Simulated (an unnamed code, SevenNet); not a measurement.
Rock-salt MgSe: bulk modulus B0 by level of theory

No measured value is used here.

```csv
level (code),value (GPa),cell (Å³/atom)
SevenNet-l3i5 (SevenNet),64.9,20.89
PBE (unnamed code),(withheld),20.89
r²SCAN (unnamed code),66.2,20.48
HSE06 (unnamed code),66.3,20.40
```

Problem. Some entries are withheld; supply them.

Solution. 
- PBE (unnamed code), value (GPa): 60.6

Each level is taken at its own relaxed cell. Cutoffs and k meshes differ between the levels. The unnamed code's density-functional and Hartree–Fock values are scalar-relativistic unless marked +SOC, with PAW data made under PBE.

Machine-learned potentials (SevenNet-l3i5) are trained on DFT data, which may include these solids.
